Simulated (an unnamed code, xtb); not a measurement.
One start relaxed at several levels (xtb for GFN2-xTB, else the unnamed code in def2-TZVP; correlated levels with the program's default frozen cores; the unnamed code runs restricted): formaldehyde (intended: SMILES C=O), bond C1-H3 stretched by 0.9 A.

```xyz
4

C     -0.1582     0.1454    -0.0647
O      0.0141     0.9659    -0.9128
H      1.2595    -1.1498     0.5032
H     -1.1153     0.0386     0.4742
```
Charge 0, spin multiplicity 1.

Bonds are judged by distance (1.2 times the sum of covalent radii, 1.32 for bridging hydrogen, 1.5 where pieces are held stiffly; atoms across a flat four-ring of two O, N, S or halogen bridges, and doubly bridged s-block atoms, are not joined).

| level | first stationary point | lowering from it (kcal/mol) | final structure | point group | C–O bonds (Å) | C–H bonds (Å) | lowest mode (cm⁻¹) | rough cost (core-s, shared machine) |
|---|---|---|---|---|---|---|---|---|
| GFN2-xTB | minimum | 0.0 | same bonds | C2v | 1.192 | 1.103 | 1085 | - |
| HF | minimum | 0.0 | same bonds | C2v | 1.177 | 1.094 | 1338 | 10 |
| CAM-B3LYP | minimum | 0.0 | same bonds | C2v | 1.195 | 1.106 | 1216 | 30 |
| MP2 | minimum | 0.0 | same bonds | C2v | 1.211 | 1.103 | 1204 | 20 |
| CCSD(T) | minimum | 0.0 | same bonds | C2v | 1.209 | 1.106 | 1188 | 100 |
